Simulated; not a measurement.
The gradient vanishes at this geometry of C2H4.

```xyz
6

C     -0.6676     0.0318    -0.0102
C      0.6677    -0.0318     0.0102
H     -1.2806    -0.8506     0.1457
H     -1.1889     0.9682    -0.1836
H      1.2806     0.8506    -0.1457
H      1.1890    -0.9682     0.1836
```
Charge 0, spin multiplicity 1.

A frequency calculation with frozen-core CCSD(T)/def2-TZVP, restricted as run follows. What does it show?

Minimum. Vibrational wavenumbers (cm⁻¹): 830, 940, 966, 1044, 1247, 1369, 1476, 1668, 3132, 3148, 3212, 3238. No other multiplicity that converged ends lower.
